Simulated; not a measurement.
Input file:

```yaml
crystal:
  periodic: [false, false, false]
  atoms:
    - {symbol: Cl, position_ang: [0.000000, -0.069171, 0.023118]}
    - {symbol: H, position_ang: [0.000000, 1.613266, -1.798916]}
    - {symbol: H, position_ang: [0.000000, 0.819730, 0.985774]}
basis:
  gaussian: {orbitals: "6-31G*", fitting: {mean_field: def2-universal-jkfit}}
total_charge: 1
hamiltonian: {pseudopotentials: {relativity: scalar}}
correlation: {active_space: {window: {electrons: 8, orbitals: 6}, fixed_orbitals: true}}
```

```sh
$ dft run in.yaml --threads 1 --pin off --events-out ev --progress --plain --max-ram 2393MiB
```

**Question.** Roughly how long does this take on 1 thread of INTEL XEON PLATINUM 8581C, shared host, and how much host memory?

**Answer.** 0.09 s wall and 0.16 GiB.

```
164 factors; integrals over basis functions are off by at most 1.7e-1 eV
mean field evaluation 1: about -12551.9122 eV, gradient 2.5e1 eV
mean field evaluation 2: about -12554.0963 eV, gradient 1.4e1 eV
mean field evaluation 4: about -12554.5640 eV, gradient 5.8e-1 eV
mean field evaluation 8: about -12554.5658 eV, gradient 2.7e-6 eV
mean field -12554.56578435 eV, -461.3717827845 hartree, gradient 2.7e-6 eV, S^2 0.000000; 0 other end points of the search recorded, 0 dependent functions left out
reference -12554.56578435 eV, -461.3717827845 hartree; 9, 9 occupied and 14, 14 virtual orbitals, 164 factors
state -12555.61428392 eV, -461.4103144330 hartree
Total energy: -12555.61428392 eV, -461.4103144330 hartree
Relativity: scalar
```

Natural occupations: 1.9996 1.9990 1.9876 1.8319 0.1681 0.0137.

Hardware used: one thread of Intel Xeon Platinum 8581C. The machine was shared with other jobs. The program was a development build.
